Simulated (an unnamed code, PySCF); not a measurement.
Noncovalent pair: C2H4 (SMILES C=C) (first 6 atoms) with C2H2 (SMILES C#C); geometry from B3LYP-D3(BJ)/def2-TZVP.
(charge 0, multiplicity 1):
```xyz
10

C     -0.717    -0.188    -0.118
C      0.604    -0.087    -0.162
H     -1.357     0.685    -0.164
H     -1.213    -1.148    -0.036
H      1.243    -0.960    -0.117
H      1.099     0.873    -0.245
C      0.064     0.157     3.616
C      0.107     0.255     4.808
H      0.027     0.069     2.555
H      0.145     0.343     5.867
```

Counterpoise-corrected where a basis set is named; no monomer relaxation.

Cores are frozen in the correlated methods. CBS: X⁻³ extrapolation of the correlation energy, Hartree–Fock from the larger set.

Codes used: unnamed code (Gaussian basis) for Hartree–Fock, density functionals and correlated methods; PySCF for the dispersion terms.

PBE/def2-TZVPPD gives -4.6 kJ/mol for the interaction energy.

How do the other levels lie against it? Give each less PBE: PBE-D3(BJ)/def2-TZVPPD, r2SCAN/def2-TZVPPD, B3LYP/def2-TZVPPD, wB97M-V/def2-TZVPPD, B2PLYP/def2-TZVPPD, MP2/CBS(aug-cc-pVDZ, aug-cc-pVTZ), MP2/CBS(aug-cc-pVDZ, aug-cc-pVTZ) + ΔCCSD(T)/aug-cc-pVDZ.

PBE-D3(BJ)/def2-TZVPPD -3.0; r2SCAN/def2-TZVPPD -0.2; B3LYP/def2-TZVPPD 2.3; wB97M-V/def2-TZVPPD -1.4; B2PLYP/def2-TZVPPD 0.7; MP2/CBS(aug-cc-pVDZ, aug-cc-pVTZ) -2.2; MP2/CBS(aug-cc-pVDZ, aug-cc-pVTZ) + ΔCCSD(T)/aug-cc-pVDZ -1.5 kJ/mol. 2 of 7 lie above PBE; the widest gap is to PBE-D3(BJ)/def2-TZVPPD.

The unnamed code is a first-principles code.
